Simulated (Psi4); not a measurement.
**CH5Al (SMILES [CH3][AlH2]): levels of theory compared**

Wanted: a comparison of 4 runs (LRC-wPBEh/6-31+G*, MP2/def2-SVP, EOM-CC2/6-311+G**, CCSD(T)/6-311G**) of CH5Al. 

Program for the calculation: Psi4 1.11.

## Step 1: The molecule

CH5Al: 7 atoms, total charge 0, spin state singlet. SMILES: `[CH3][AlH2]`. The shape is that of a PBE0-D4/def2-TZVP optimisation.

Bond lengths: C1–Al2 1.950 Å, C1–H3 1.093 Å, C1–H4 1.097 Å, C1–H5 1.093 Å, Al2–H6 1.590 Å, Al2–H7 1.590 Å. Angles: C1–Al2–H6 120.6°, C1–Al2–H7 120.6°, Al2–C1–H3 112.6°, Al2–C1–H4 109.5°, Al2–C1–H5 112.5°, H6–Al2–H7 118.8°, H3–C1–H4 106.7°, H3–C1–H5 108.6°, H4–C1–H5 106.6°.

## Step 2: The response to a field at LRC-wPBEh/6-31+G(d) (Cartesian functions) (run 1)

The input, input.dat:

```
memory 1.6 GB

molecule {
  0 1
  C     -0.448500    -0.695600    -0.355500
  Al     0.562900     0.778300     0.424700
  H     -1.063100    -1.219600     0.380800
  H     -1.134400    -0.306400    -1.118200
  H      0.193400    -1.425500    -0.855600
  H      0.016000     1.549300     1.703400
  H      1.934800     1.251600    -0.225400
  no_reorient
  no_com
}

set reference rks
set scf_type direct

energy_value, wavefunction = properties('lrc-wpbeh/6-31+G*', properties=['dipole_polarizabilities'], return_wfn=True)
print_variables()
```

On the command line:

```
$ psi4 -i input.dat -o output.dat -n 1
```

output.dat:

```text
[...]
  Running in c1 symmetry.
[...]
  Nuclear repulsion =   50.618451726653156
[...]
  Multiplicity = 1
[...]
  Nalpha       = 12
  Nbeta        = 12
[...]
    Number of basis functions: 52
[...]
   @DF-RKS iter   1:  -283.18676013711826   -6.37207e-01   1.10827e-02 DIIS/ADIIS
[...]
   @RKS iter   9:  -283.35399854566288   -1.10523e-08   3.94281e-07 DIIS
[...]
  @RKS Final Energy:  -283.35399854566288
   => Energetics <=
    Nuclear Repulsion Energy =             50.6184517266531557
    One-Electron Energy =                -491.6829897777476504
    Two-Electron Energy =                 176.3668082702702122
    DFT Exchange-Correlation Energy =     -18.6562687648386216
    Empirical Dispersion Energy =           0.0000000000000000
    VV10 Nonlocal Energy =                  0.0000000000000000
    Total Energy =                       -283.3539985456628756
[...]
 Multipole Moments:
 ------------------------------------------------------------------------------------
     Multipole            Electronic (a.u.)      Nuclear  (a.u.)        Total (a.u.)
 ------------------------------------------------------------------------------------
 L = 1.  Multiply by 2.5417464519 to convert [e a0] to [Debye]
 Dipole X            :         -8.7842421            8.6424735           -0.1417686
 Dipole Y            :        -11.1517685           10.9485063           -0.2032622
 Dipole Z            :         -6.2954763            6.1852626           -0.1102137
 Magnitude           :                                                    0.2712212
[...]
```

Run time: 14 s. Hardware: 1 thread of Intel Xeon 6975P-C (Granite Rapids), shared host; peak memory 0.45 GiB.

## Step 3: The energy at MP2/def2-SVP (run 2)

The input, run.py:

```python
import psi4

psi4.set_memory('1600 MB')
psi4.set_num_threads(1)
psi4.set_output_file('ch5al.out', False)

m = psi4.geometry("""
0 1
C
Al 1 1.950391
H 1 1.092908 2 112.60892
H 1 1.097108 3 106.67039 2 -120.17335
H 1 1.09311 3 108.56039 4 -114.54577
H 2 1.590162 1 120.64561 3 -28.39761
H 2 1.590205 6 118.76014 1 178.69537
symmetry c1
no_reorient
no_com
""")

psi4.set_options({
    'basis': 'def2-SVP',
    'reference': 'rhf',
    'puream': True,
    'e_convergence': 1e-09,
    'd_convergence': 1e-08,
    'scf_type': 'pk',
    'num_frozen_docc': 6,
    'mp2_type': 'conv',
})

result = psi4.energy("mp2")
print('E =', round(result, 9))
for k, v in sorted(psi4.core.scalar_variables().items()):
    print(f'{k:45s} {v:18.10f}')
```

On the command line:

```
$ python run.py
```

ch5al.out:

```text
[...]
  Running in c1 symmetry.
[...]
  Nuclear repulsion =   50.618444317924727
[...]
  Multiplicity = 1
[...]
  Nalpha       = 12
  Nbeta        = 12
[...]
    Number of basis functions: 57
[...]
   @RHF iter   1:  -282.50489252004871   -7.27887e-01   5.97744e-03 DIIS/ADIIS
[...]
   @RHF iter  10:  -282.57559228398139   -1.64846e-12   3.20238e-09 DIIS
[...]
  @RHF Final Energy:  -282.57559228398139
   => Energetics <=
    Nuclear Repulsion Energy =             50.6184443179247268
    One-Electron Energy =                -491.4470581515531649
    Two-Electron Energy =                 158.2530215496470021
    Total Energy =                       -282.5755922839814502
[...]
 Multipole Moments:
 ------------------------------------------------------------------------------------
     Multipole            Electronic (a.u.)      Nuclear  (a.u.)        Total (a.u.)
 ------------------------------------------------------------------------------------
 L = 1.  Multiply by 2.5417464519 to convert [e a0] to [Debye]
 Dipole X            :         -0.0838260            0.0768926           -0.0069334
 Dipole Y            :          0.0476408           -0.0439323            0.0037085
 Dipole Z            :          2.3684479           -2.6300915           -0.2616436
 Magnitude           :                                                    0.2617617
[...]
	SCS-MP2 Total Energy (a.u.)        :  -282.80551407209555
	SOS-MP2 Total Energy (a.u.)        :  -282.79288968383582
	SCSN-MP2 Total Energy (a.u.)       :  -282.64224905399288
[...]
	SOS-PI-MP2 Total Energy (a.u.)     :  -282.82910591714489
[...]
	MP2 Total Energy (a.u.)            :  -282.79454661530599
[...]
```

On the terminal:

```text
E = -282.794546615
CURRENT CORRELATION ENERGY                         -0.2189543313
CURRENT ENERGY                                   -282.7945466153
CURRENT REFERENCE ENERGY                         -282.5755922840
DD SOLVATION ENERGY                                 0.0000000000
HF KINETIC ENERGY                                 282.2768549630
HF POTENTIAL ENERGY                              -564.8524472470
HF TOTAL ENERGY                                  -282.5755922840
HF VIRIAL RATIO                                     2.0010583132
MP2 CORRELATION ENERGY                             -0.2189543313
MP2 DOUBLES ENERGY                                 -0.2189543313
MP2 OPPOSITE-SPIN CORRELATION ENERGY               -0.1810811665
MP2 SAME-SPIN CORRELATION ENERGY                   -0.0378731648
MP2 SINGLES ENERGY                                  0.0000000000
MP2 TOTAL ENERGY                                 -282.7945466153
NUCLEAR REPULSION ENERGY                           50.6184443179
ONE-ELECTRON ENERGY                              -491.4470581516
PCM POLARIZATION ENERGY                             0.0000000000
PE ENERGY                                           0.0000000000
SCF ITERATION ENERGY                             -282.5755922840
SCF ITERATIONS                                     10.0000000000
SCF TOTAL ENERGY                                 -282.5755922840
SCS(N)-MP2 CORRELATION ENERGY                      -0.0666567700
SCS(N)-MP2 TOTAL ENERGY                          -282.6422490540
SCS-MP2 CORRELATION ENERGY                         -0.2299217881
SCS-MP2 TOTAL ENERGY                             -282.8055140721
SCS-MP2-VDW CORRELATION ENERGY                     -0.2507204756
SCS-MP2-VDW TOTAL ENERGY                         -282.8263127595
SOS-MP2 CORRELATION ENERGY                         -0.2172973999
SOS-MP2 TOTAL ENERGY                             -282.7928896838
SOS-PI-MP2 CORRELATION ENERGY                      -0.2535136332
SOS-PI-MP2 TOTAL ENERGY                          -282.8291059171
TWO-ELECTRON ENERGY                               158.2530215496
```

Run time: 1.7 s. Hardware: 1 thread of Intel Xeon 6975P-C (Granite Rapids), shared host; peak memory 0.23 GiB.

Run 3 isn't shown in full; the table further down has it.

## Step 4: A single-point energy at CCSD(T)/6-311G(d,p) (run 4)

The input, ch5al.xyz:

```xyz
7
CH5Al
C     -0.448500    -0.695600    -0.355500
Al     0.562900     0.778300     0.424700
H     -1.063100    -1.219600     0.380800
H     -1.134400    -0.306400    -1.118200
H      0.193400    -1.425500    -0.855600
H      0.016000     1.549300     1.703400
H      1.934800     1.251600    -0.225400
```

The input, ch5al.py:

```python
import psi4

psi4.set_memory('1600 MB')
psi4.set_num_threads(1)
psi4.set_output_file('ch5al.out', False)

with open('ch5al.xyz') as f:
    atoms = ''.join(f.readlines()[2:])
molecule = psi4.geometry('0 1\n' + atoms + 'symmetry c1\nno_reorient\nno_com')

psi4.set_options({
    'reference': 'rhf',
    'puream': True,
    'e_convergence': 1e-09,
    'd_convergence': 1e-08,
    'scf_type': 'pk',
    'num_frozen_docc': 6,
})

e = psi4.energy('ccsd(t)/6-311G**', molecule=molecule)
print(f'ccsd(t)/6-311G** energy: {e:.10f} Eh')
```

On the command line:

```
$ python ch5al.py
```

ch5al.out:

```text
[...]
  Running in c1 symmetry.
[...]
  Nuclear repulsion =   50.618451726653156
[...]
  Multiplicity = 1
[...]
  Nalpha       = 12
  Nbeta        = 12
[...]
    Number of basis functions: 74
[...]
   @RHF iter   1:  -282.61155713346704   -7.44547e-01   5.28297e-03 DIIS/ADIIS
[...]
   @RHF iter  10:  -282.69551566939106   -1.05729e-11   5.85696e-09 DIIS
[...]
  @RHF Final Energy:  -282.69551566939106
   => Energetics <=
    Nuclear Repulsion Energy =             50.6184517266531557
    One-Electron Energy =                -491.6520506412347231
    Two-Electron Energy =                 158.3380832451905178
    Total Energy =                       -282.6955156693910567
[...]
 Multipole Moments:
 ------------------------------------------------------------------------------------
     Multipole            Electronic (a.u.)      Nuclear  (a.u.)        Total (a.u.)
 ------------------------------------------------------------------------------------
 L = 1.  Multiply by 2.5417464519 to convert [e a0] to [Debye]
 Dipole X            :         -8.7610309            8.6424735           -0.1185574
 Dipole Y            :        -11.1325460           10.9485063           -0.1840397
 Dipole Z            :         -6.2748508            6.1852626           -0.0895882
 Magnitude           :                                                    0.2365429
[...]
      * MP2 total energy                      = -282.926525464617441
[...]
      * CCSD total energy                     = -282.960514867698578
[...]
      * CCSD(T) total energy                  = -282.967166501495626
```

On the terminal:

```text
ccsd(t)/6-311G** energy: -282.9671665015 Eh
```

Wall time 9 s (1 thread of Intel Xeon 6975P-C (Granite Rapids), shared host); peak memory 0.43 GiB.

## Step 5: The series

```
run                                    level            task  integrals  Cartesian functions  energy (Eh)  HOMO energy (eV)  LUMO energy (eV)  HOMO–LUMO gap (eV)  wall time
  1  LRC-wPBEh/6-31+G* (Cartesian functions)  polarizability     direct                  yes  -283.353999             -9.95              0.18               10.13       14 s
  2                             MP2/def2-SVP          energy         pk                   no  -282.794547            -11.20              1.49               12.68      1.7 s
  3                        EOM-CC2/6-311+G**         excited         pk                   no  -282.929050            -11.16              0.84               12.00       11 s
  4                         CCSD(T)/6-311G**          energy         pk                   no  -282.967167            -11.16              1.09               12.25        9 s
```

## Step 6: Results

| quantity | value |
| --- | --- |
| run 4: total energy | -282.96717 Eh |
| run 4: HOMO energy (Hartree–Fock orbitals) | -11.16 eV |
| run 4: LUMO energy (Hartree–Fock orbitals) | 1.09 eV |
| run 4: HOMO–LUMO gap (Hartree–Fock orbitals) | 12.25 eV |
| run 4: correlation energy (6 core orbitals frozen) | -271.7 mEh |
| run 4: (T) correction | -6.65 mEh |
| run 4: T1 diagnostic | 0.008 |

All runs together took 36 s, the longest 14 s.
